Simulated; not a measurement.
fcc Pb was calculated with LDA (PAW).

Numerical settings: plane-wave cutoff 520 eV, 22×22×22 k mesh, Fermi–Dirac smearing of the program's default width, scalar-relativistic PAW data made under PBE.

Computed at the level's own relaxed cell.

Hill averages of the elastic tensor: K = 52.2 GPa, G = 12.7 GPa. Volume 29.049 Å³/atom, mean atomic mass 207.200 u.

Work out the density, the sound velocities of a polycrystal and the elastic Debye temperature at this level.

ρ = 1.66054 × 207.200/29.049 = 11.844 g/cm³. v_l = √[(K + 4G/3)/ρ] = 2.416 km/s and v_t = √(G/ρ) = 1.036 km/s. The mean follows from 3/v_m³ = 1/v_l³ + 2/v_t³: v_m = 1.171 km/s. Θ_D = (ħ/k_B) v_m (6π²/V)^(1/3) = 76.38 K Å s/km × 1.171 × 1.2680 Å⁻¹ = 113 K, counting all atoms of the cell.

The program is an electronic-structure code.
